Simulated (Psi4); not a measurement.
**BPNH5 (SMILES NBP) at DSD-PBEP86/def2-SVPD (density fitting for correlation)**

Aim: the vertical ionisation energy of BPNH5 at DSD-PBEP86/def2-SVPD (density fitting for correlation), from 2 runs. 

Program for the calculation: Psi4 1.11.

1 further run of the same task is left out (set aside as unsound or not needed).

### Step 1. The system as given

BPNH5 has 8 atoms, charge 0, and is taken as a singlet. SMILES: `NBP`. Geometry: relaxed at GFN2-xTB. This is one conformer, not always the lowest.

Bond lengths: N1–B2 1.379 Å, B2–P3 1.910 Å, N1–H4 1.008 Å, N1–H5 1.007 Å, B2–H6 1.171 Å, P3–H7 1.385 Å, P3–H8 1.383 Å. Angles: N1–B2–P3 120.2°, N1–B2–H6 119.5°, P3–B2–H6 120.1°, B2–N1–H4 123.6°, B2–N1–H5 123.9°, B2–P3–H7 97.7°, B2–P3–H8 96.7°, H4–N1–H5 112.5°, H7–P3–H8 93.4°.

### Step 2. A single-point energy at DSD-PBEP86/def2-SVPD (density fitting for correlation)

bh5np.in

```
memory 1600 MB

molecule {
  0 1
  N
  B 1 1.378737
  P 2 1.910486 1 120.19876
  H 1 1.008128 2 123.5871 3 2.28869
  H 1 1.00669 4 112.52246 2 178.35158
  H 2 1.171379 1 119.53414 5 0.15615
  H 3 1.385341 2 97.74474 6 146.8986
  H 3 1.383107 7 93.4288 2 97.26443
  symmetry c1
  no_reorient
  no_com
}

set {
  puream               true
  e_convergence        1e-09
  d_convergence        1e-08
  scf_type             pk
  dft_radial_points    99
  dft_spherical_points 590
  num_frozen_docc      7
}

e_tot, wfn = energy('dsd-pbep86/def2-SVPD', return_wfn=True)
```

On the command line:

```console
$ psi4 bh5np.in bh5np.out -n 1
```

bh5np.out:

```text
[...]
  Running in c1 symmetry.
[...]
  Nuclear repulsion =   92.828677993455955
[...]
  Multiplicity = 1
[...]
  Nalpha       = 16
  Nbeta        = 16
[...]
    Number of basis functions: 104
[...]
   @RKS iter   1:  -423.01224755787058   -4.66550e-01   4.65106e-03 DIIS/ADIIS
[...]
   @RKS iter  11:  -423.13801060282270   -2.33058e-11   8.79937e-09 DIIS
[...]
    Orbital Energies [Eh]
    ---------------------
    Doubly Occupied:
       1A    -78.884742     2A    -15.138150     3A     -7.302962
       4A     -7.137583     5A     -5.125912     6A     -5.124931
       7A     -5.123166     8A     -1.065324     9A     -0.781683
      10A     -0.653434    11A     -0.634391    12A     -0.512405
      13A     -0.460124    14A     -0.424611    15A     -0.396681
      16A     -0.320862
[...]
  @RKS Final Energy:  -423.13801060282270
   => Energetics <=
    Nuclear Repulsion Energy =             92.8286779934559547
    One-Electron Energy =                -766.4583908643047607
    Two-Electron Energy =                 260.7530451169211005
    DFT Exchange-Correlation Energy =     -10.2613428488949534
    Empirical Dispersion Energy =           0.0000000000000000
    VV10 Nonlocal Energy =                  0.0000000000000000
    Total Energy =                       -423.1380106028227033
[...]
 Multipole Moments:
 ------------------------------------------------------------------------------------
     Multipole            Electronic (a.u.)      Nuclear  (a.u.)        Total (a.u.)
 ------------------------------------------------------------------------------------
 L = 1.  Multiply by 2.5417464519 to convert [e a0] to [Debye]
 Dipole X            :          1.3388616           -1.5679328           -0.2290712
 Dipole Y            :         -1.1930725            1.4820806            0.2890081
 Dipole Z            :          1.7150437           -2.5748098           -0.8597661
 Magnitude           :                                                    0.9355197
[...]
```

It took 21 s on 1 thread of AMD EPYC 7B13 (Zen 3), shared host; peak memory 0.7 GiB.

### Step 3. The doublet cation, same level

bh5np.json

```json
{
  "schema_name": "qcschema_input",
  "schema_version": 1,
  "molecule": {
    "schema_name": "qcschema_molecule",
    "schema_version": 2,
    "symbols": ["N", "B", "P", "H", "H", "H", "H", "H"],
    "geometry": [-1.99492718, 1.19768952, -0.76354384, 0.53031384, 1.04779644, -0.13985863, 2.22630524, -2.1389999, -0.18642148, -3.06451216, -0.31728502, -1.19965484, -2.96224019, 2.83139555, -0.8831824, 1.66004881, 2.90222248, 0.28997847, 0.25352566, -3.60181799, 0.72009904, 3.35148597, -1.92098219, 2.16258368],
    "molecular_charge": 1,
    "molecular_multiplicity": 2,
    "fix_symmetry": "c1"
  },
  "driver": "energy",
  "model": {
    "method": "dsd-pbep86",
    "basis": "def2-SVPD"
  },
  "keywords": {
    "reference": "uks",
    "puream": true,
    "e_convergence": 1e-09,
    "d_convergence": 1e-08,
    "scf_type": "pk",
    "dft_radial_points": 99,
    "dft_spherical_points": 590,
    "num_frozen_docc": 7,
    "maxiter": 200
  }
}
```

On the command line:

```console
$ psi4 --qcschema bh5np.json -n 1 --memory 1600MB
```

stdout:

```text
[...]
  Running in c1 symmetry.
[...]
  Nuclear repulsion =   92.828694206217847
[...]
  Multiplicity = 2
[...]
  Nalpha       = 16
  Nbeta        = 15
[...]
    Number of basis functions: 104
[...]
   @UKS iter   1:  -422.68690327584738   -1.41205e-01   4.45452e-03 DIIS/ADIIS
[...]
   @UKS iter  17:  -422.81215334565127   -5.51381e-12   4.72586e-09 DIIS
[...]
   @S^2 Observed:                7.598013813E-01
[...]
    Orbital Energies [Eh]
    ---------------------
    Alpha Occupied:
       1A    -79.213841     2A    -15.346595     3A     -7.534917
       4A     -7.464710     5A     -5.460433     6A     -5.449697
       7A     -5.448372     8A     -1.270066     9A     -1.078909
      10A     -0.864603    11A     -0.839321    12A     -0.755666
      13A     -0.718814    14A     -0.685480    15A     -0.635422
      16A     -0.607943
    Alpha Virtual:
      17A     -0.147727    18A     -0.131706    19A     -0.110782
      20A     -0.080950    21A     -0.062624    22A     -0.046008
      23A     -0.034745    24A     -0.005233    25A      0.011541
[...]
  @UKS Final Energy:  -422.81215334565127
   => Energetics <=
    Nuclear Repulsion Energy =             92.8286942062178468
    One-Electron Energy =                -758.1296661755181958
    Two-Electron Energy =                 252.6615000640186395
    DFT Exchange-Correlation Energy =     -10.1726814403695460
    Empirical Dispersion Energy =           0.0000000000000000
    VV10 Nonlocal Energy =                  0.0000000000000000
    Total Energy =                       -422.8121533456512680
[...]
 Multipole Moments:
 ------------------------------------------------------------------------------------
     Multipole            Electronic (a.u.)      Nuclear  (a.u.)        Total (a.u.)
 ------------------------------------------------------------------------------------
 L = 1.  Multiply by 2.5417464519 to convert [e a0] to [Debye]
 Dipole X            :          2.8380377           -2.8497847           -0.0117471
 Dipole Y            :         -1.9568427            1.3854797           -0.5713630
 Dipole Z            :         -1.0829234            1.1152533            0.0323300
 Magnitude           :                                                    0.5723975
[...]
```

The result, in JSON:

```text
{
 "driver": "energy",
 "model": {
  "method": "dsd-pbep86",
  "basis": "def2-SVPD"
 },
 "success": true,
 "return_result": -423.0127299291728,
 "properties": {
  "calcinfo_nbasis": 104,
  "calcinfo_nmo": 104,
  "calcinfo_nalpha": 16,
  "calcinfo_nbeta": 15,
  "calcinfo_natom": 8,
  "nuclear_repulsion_energy": 92.82869420621785,
  "return_energy": -423.0127299291728,
  "scf_one_electron_energy": -758.1296661755182,
  "scf_two_electron_energy": 252.66150006401864,
  "scf_xc_energy": -10.172681440369546,
  "scf_dipole_moment": [-0.011747064667927187, -0.5713629635307029, 0.032329959222107796],
  "scf_total_energy": -422.81215334565127,
  "scf_iterations": 17
 }
}
```

Wall time 44 s (1 thread of AMD EPYC 7B13 (Zen 3), shared host); peak memory 0.7 GiB.

### Step 4. Results

At DSD-PBEP86/def2-SVPD (density fitting for correlation), 7 core orbitals frozen:

| quantity | value |
| --- | --- |
| singlet BPNH5: total energy | -423.35387 Eh |
| singlet BPNH5: HOMO energy (SCF part's orbitals) | -8.73 eV |
| singlet BPNH5: LUMO energy (SCF part's orbitals) | 1.44 eV |
| singlet BPNH5: HOMO–LUMO gap (SCF part's orbitals) | 10.18 eV |
| doublet cation: total energy | -423.01273 Eh |
| doublet cation: HOMO energy (SCF part's orbitals) (highest over α and β) | -16.20 eV |
| doublet cation: LUMO energy (SCF part's orbitals) (lowest over α and β) | -9.03 eV |
| doublet cation: ⟨S²⟩ | 0.760 |
| vertical ionisation energy (to the doublet cation) | 9.283 eV |

The vertical ionisation energy comes to 9.28 eV (896 kJ/mol). The negative HOMO energy of the first species, 8.73 eV, lies 0.55 eV below that difference.
